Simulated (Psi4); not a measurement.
# PH3 (phosphine): B3LYP/def2-SVP (sweep point 7)

What is the vertical ionisation energy of PH3 (phosphine) at B3LYP/def2-SVP (sweep point 7)? 

Program for the calculation: Psi4 1.11.

4 further runs of the same task are left out: 4 set aside as unsound or not needed.

## Step 1: Starting point

PH3 has 4 atoms, charge 0, and is taken as a singlet. SMILES: `P`. The shape is that of a PBE0-D4/def2-TZVP optimisation.

Bond lengths: P1–H2 1.420 Å, P1–H3 1.420 Å, P1–H4 1.420 Å. Angles: H2–P1–H3 93.1°, H2–P1–H4 93.1°, H3–P1–H4 93.1°.

## Step 2: A single-point energy at B3LYP/def2-SVP (sweep point 7)

The input, h3p.dat:

```
memory 1600 MB

molecule {
  0 1
  P      0.346000    -0.326500    -0.332800
  H      0.630900    -0.034000     1.027000
  H     -1.005500    -0.663000    -0.057200
  H      0.028700     1.023500    -0.636900
  units angstrom
  symmetry c1
}

set {
  basis def2-SVP
  reference rks
  puream true
  scf_type pk
  dft_radial_points 150
  dft_spherical_points 974
}

e_tot, wfn = energy('b3lyp', return_wfn=True)
```

The run is started by

```bash
$ psi4 -n 1 h3p.dat h3p.out
```

h3p.out, cut to the lines that bear on the results:

```text
[...]
  Running in c1 symmetry.
[...]
  Nuclear repulsion =   17.542621841641523
[...]
  Multiplicity = 1
[...]
  Nalpha       = 9
  Nbeta        = 9
[...]
    Number of basis functions: 33
[...]
   @RKS iter   1:  -343.02030628845080   -2.20309e-01   6.65883e-03 ADIIS/DIIS
[...]
   @RKS iter   6:  -343.05421696172664   -1.54251e-08   1.65357e-07 DIIS
[...]
    Orbital Energies [Eh]
    ---------------------
    Doubly Occupied:
       1A    -77.053701     2A     -6.552801     3A     -4.718464
       4A     -4.718464     5A     -4.714210     6A     -0.645124
       7A     -0.384925     8A     -0.384891     9A     -0.275976
[...]
  @RKS Final Energy:  -343.05421696172664
   => Energetics <=
    Nuclear Repulsion Energy =             17.5426218416415232
    One-Electron Energy =                -508.3307034879026673
    Two-Electron Energy =                 167.3459387398734748
    DFT Exchange-Correlation Energy =     -19.6120740553389261
    Empirical Dispersion Energy =           0.0000000000000000
    VV10 Nonlocal Energy =                  0.0000000000000000
    Total Energy =                       -343.0542169617266381
[...]
 Multipole Moments:
 ------------------------------------------------------------------------------------
     Multipole            Electronic (a.u.)      Nuclear  (a.u.)        Total (a.u.)
 ------------------------------------------------------------------------------------
 L = 1.  Multiply by 2.5417464519 to convert [e a0] to [Debye]
 Dipole X            :          1.0331271           -1.2197313           -0.1866043
 Dipole Y            :         -0.9749358            1.1510724            0.1761366
 Dipole Z            :         -0.9939411            1.1733711            0.1794301
 Magnitude           :                                                    0.3131141
[...]
```

Wall time 5.1 s (1 thread of Intel Xeon 6975P-C (Granite Rapids), shared host); peak memory 0.76 GiB.

## Step 3: The doublet cation

The input, calc.in:

```
memory 1.6 GB

molecule m {
  1 2
  P      0.346000    -0.326500    -0.332800
  H      0.630900    -0.034000     1.027000
  H     -1.005500    -0.663000    -0.057200
  H      0.028700     1.023500    -0.636900
  units angstrom
  symmetry c1
}

set globals {
  basis def2-SVP
  reference uks
  puream true
  scf_type pk
  dft_radial_points 150
  dft_spherical_points 974
  maxiter 150
}

energy_value = energy('b3lyp')
```

The run is started by

```bash
$ psi4 -i calc.in -o calc.out -n 1
```

calc.out, cut to the lines that bear on the results:

```text
[...]
  Running in c1 symmetry.
[...]
  Nuclear repulsion =   17.542621841641523
[...]
  Multiplicity = 2
[...]
  Nalpha       = 9
  Nbeta        = 8
[...]
    Number of basis functions: 33
[...]
   @UKS iter   1:  -342.65549024903561    1.44507e-01   3.52378e-03 DIIS/ADIIS
[...]
   @UKS iter   7:  -342.66610221645266   -3.96619e-09   4.28292e-07 DIIS
[...]
   @S^2 Observed:                7.515217435E-01
[...]
    Orbital Energies [Eh]
    ---------------------
    Alpha Occupied:
       1A    -77.421622     2A     -6.917652     3A     -5.088377
       4A     -5.080175     5A     -5.080175     6A     -0.972489
       7A     -0.687634     8A     -0.687596     9A     -0.637845
    Alpha Virtual:
      10A     -0.255217    11A     -0.255192    12A     -0.180801
      13A      0.072951    14A      0.072971    15A      0.082446
      16A      0.147170    17A      0.175287    18A      0.175291
      19A      0.284399    20A      0.348495    21A      0.348506
      22A      0.399650    23A      0.623802    24A      0.623863
      25A      1.112211    26A      1.181576    27A      1.181628
[...]
  @UKS Final Energy:  -342.66610221645266
   => Energetics <=
    Nuclear Repulsion Energy =             17.5426218416415232
    One-Electron Energy =                -502.2028886703783428
    Two-Electron Energy =                 161.3612206040730257
    DFT Exchange-Correlation Energy =     -19.3670559917888276
    Empirical Dispersion Energy =           0.0000000000000000
    VV10 Nonlocal Energy =                  0.0000000000000000
    Total Energy =                       -342.6661022164526571
[...]
 Multipole Moments:
 ------------------------------------------------------------------------------------
     Multipole            Electronic (a.u.)      Nuclear  (a.u.)        Total (a.u.)
 ------------------------------------------------------------------------------------
 L = 1.  Multiply by 2.5417464519 to convert [e a0] to [Debye]
 Dipole X            :          1.0817936           -1.2197313           -0.1379378
 Dipole Y            :         -1.0208891            1.1510724            0.1301833
 Dipole Z            :         -1.0407021            1.1733711            0.1326691
 Magnitude           :                                                    0.2314640
[...]
```

Wall time 8.1 s (1 thread of Intel Xeon 6975P-C (Granite Rapids), shared host); peak memory 0.77 GiB.

## Step 4: Outcome

At B3LYP/def2-SVP (sweep point 7):

| quantity | value |
| --- | --- |
| singlet PH3: total energy | -343.05422 Eh |
| singlet PH3: dipole moment | 0.80 D |
| singlet PH3: HOMO energy | -7.51 eV |
| singlet PH3: LUMO energy | 1.09 eV |
| singlet PH3: HOMO–LUMO gap | 8.60 eV |
| doublet cation: total energy | -342.66610 Eh |
| doublet cation: HOMO energy (highest over α and β) | -17.36 eV |
| doublet cation: LUMO energy (lowest over α and β) | -13.55 eV |
| doublet cation: ⟨S²⟩ | 0.752 |
| vertical ionisation energy (to the doublet cation) | 10.561 eV |

**Reading.** Removing an electron at fixed nuclei costs 10.56 eV (1019 kJ/mol). −ε(HOMO) before ionisation, 7.51 eV, is 3.05 eV below this ionisation energy.
